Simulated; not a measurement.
Species: C$_{3}$H$_{6}$, SMILES `C=CC` (charge 0, multiplicity 1).

**Question.** Give a relaxed geometry from the program with PBE0-D3(BJ)/def2-TZVP.

**Answer.** One answer among several that fit: the end point of this relaxation (other conformers can exist; outside a Z-matrix the atoms follow the SMILES, hydrogens last).
Z-matrix (Å, degrees):
```
C
C 1 1.3254
H 2 1.0838 1 121.65
H 2 1.0860 3 117.01 1 -180.00
H 1 1.0886 2 118.77 3 0.00
C 1 1.4897 5 116.16 2 180.00
H 6 1.0917 1 111.44 5 -180.00
H 6 1.0946 7 108.30 1 -122.40
H 6 1.0946 7 108.30 8 -115.20
```
